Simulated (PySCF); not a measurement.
C₃H₈, triplet, at the geometry of the source list (a higher spin typed on purpose: for a closed-shell molecule this is an excited state); HF/cc-pVDZ in PySCF.

The PySCF input:
```python
from pyscf import gto, scf

mol = gto.Mole()
mol.atom = '''
    C     1.12840000    0.51630000   -0.31860000
    C     0.13190000   -0.60600000   -0.05960000
    C    -1.22700000   -0.06370000    0.36310000
    H     2.09270000    0.11340000   -0.61920000
    H     0.76850000    1.17070000   -1.10960000
    H     1.27120000    1.11390000    0.57910000
    H     0.52000000   -1.26200000    0.72310000
    H     0.01720000   -1.20520000   -0.96590000
    H    -1.92660000   -0.87630000    0.54410000
    H    -1.13690000    0.52100000    1.27610000
    H    -1.63960000    0.57770000   -0.41260000
'''
mol.basis = 'cc-pvdz'
mol.spin = 2
mol.verbose = 4
mol.build()

mf = scf.UHF(mol)
mf.kernel()
```

The log (banner, timings and long lists left out):

```
PySCF version 2.14.0

[INPUT] verbose = 4
[INPUT] num. atoms = 11
[INPUT] num. electrons = 26
[INPUT] charge = 0
[INPUT] spin (= nelec alpha-beta = 2S) = 2
[INPUT] symmetry False subgroup None
[INPUT] Mole.unit = angstrom
[INPUT] Symbol           X                Y                Z      unit          X                Y                Z       unit  Magmom
[INPUT]  1 C      1.128400000000   0.516300000000  -0.318600000000 AA    2.132366958959   0.975665598113  -0.602066743286 Bohr   0.0
[INPUT]  2 C      0.131900000000  -0.606000000000  -0.059600000000 AA    0.249254875830  -1.145174031486  -0.112627677024 Bohr   0.0
[INPUT]  3 C     -1.227000000000  -0.063700000000   0.363100000000 AA   -2.318693954841  -0.120375554135   0.686159555830 Bohr   0.0
[INPUT]  4 H      2.092700000000   0.113400000000  -0.619200000000 AA    3.954629860877   0.214294942526  -1.170118416331 Bohr   0.0
[INPUT]  5 H      0.768500000000   1.170700000000  -1.109600000000 AA    1.452254526728   2.212302374028  -2.096840107817 Bohr   0.0
[INPUT]  6 H      1.271200000000   1.113900000000   0.579100000000 AA    2.402219849547   2.104965930153   1.094340398736 Bohr   0.0
[INPUT]  7 H      0.520000000000  -1.262000000000   0.723100000000 AA    0.982657584774  -2.384834369201   1.366460960673 Bohr   0.0
[INPUT]  8 H      0.017200000000  -1.205200000000  -0.965900000000 AA    0.032503289343  -2.277497925326  -1.825286463717 Bohr   0.0
[INPUT]  9 H     -1.926600000000  -0.876300000000   0.544100000000 AA   -3.640746351587  -1.655967002956   1.028199984376 Bohr   0.0
[INPUT] 10 H     -1.136900000000   0.521000000000   1.276100000000 AA   -2.148429631018   0.984547310898   2.411479507557 Bohr   0.0
[INPUT] 11 H     -1.639600000000   0.577700000000  -0.412600000000 AA   -3.098394953837   1.091694782161  -0.779700998996 Bohr   0.0

nuclear repulsion = 82.9765381213175
number of shells = 39
number of NR pGTOs = 134
number of NR cGTOs = 82
basis = cc-pvdz
ecp = {}

******** <class 'pyscf.scf.uhf.UHF'> ********
method = UHF
initial guess = minao
damping factor = 0
level_shift factor = 0
DIIS = <class 'pyscf.scf.diis.CDIIS'>
diis_start_cycle = 1
diis_space = 8
diis_damp = 0
SCF conv_tol = 1e-09
SCF conv_tol_grad = None
SCF max_cycles = 50
direct_scf = True
direct_scf_tol = 1e-13
number electrons alpha = 14  beta = 12
Set gradient conv threshold to 3.16228e-05
init E= -118.576422490334

cycle= 1 E= -117.819644508745  delta_E= 0.757  |g|= 0.242  |ddm|= 6.17

cycle= 2 E= -117.862780951537  delta_E= -0.0431  |g|= 0.101  |ddm|= 1.19

cycle= 3 E= -117.871675921865  delta_E= -0.00889  |g|= 0.0484  |ddm|= 0.493

cycle= 4 E= -117.876674511092  delta_E= -0.005  |g|= 0.0268  |ddm|= 0.692

cycle= 5 E= -117.880388538438  delta_E= -0.00371  |g|= 0.0239  |ddm|= 0.611

cycle= 6 E= -117.885973572437  delta_E= -0.00559  |g|= 0.0171  |ddm|= 1.17

cycle= 7 E= -117.889314746261  delta_E= -0.00334  |g|= 0.00721  |ddm|= 1.24

cycle= 8 E= -117.889616072897  delta_E= -0.000301  |g|= 0.00415  |ddm|= 0.301

cycle= 9 E= -117.88976759468  delta_E= -0.000152  |g|= 0.00162  |ddm|= 0.385

cycle= 10 E= -117.889774443477  delta_E= -6.85e-06  |g|= 0.000669  |ddm|= 0.0216

cycle= 11 E= -117.889775183688  delta_E= -7.4e-07  |g|= 0.000437  |ddm|= 0.00819

cycle= 12 E= -117.889776330274  delta_E= -1.15e-06  |g|= 0.000303  |ddm|= 0.0279

cycle= 13 E= -117.889776588597  delta_E= -2.58e-07  |g|= 0.000313  |ddm|= 0.00358

cycle= 14 E= -117.88977548  delta_E= 1.11e-06  |g|= 0.00023  |ddm|= 0.017

cycle= 15 E= -117.889774932567  delta_E= 5.47e-07  |g|= 8.41e-05  |ddm|= 0.0196

cycle= 16 E= -117.889774901847  delta_E= 3.07e-08  |g|= 3.44e-05  |ddm|= 0.00504

cycle= 17 E= -117.88977490393  delta_E= -2.08e-09  |g|= 1.75e-05  |ddm|= 0.000575

cycle= 18 E= -117.889774904984  delta_E= -1.05e-09  |g|= 1.08e-05  |ddm|= 0.000381

cycle= 19 E= -117.889774905482  delta_E= -4.98e-10  |g|= 7.62e-06  |ddm|= 0.000233

Extra cycle  E= -117.88977490569  delta_E= -2.07e-10  |g|= 6.66e-06  |ddm|= 0.000115
converged SCF energy = -117.88977490569  <S^2> = 2.0111273  2S+1 = 3.007409
```
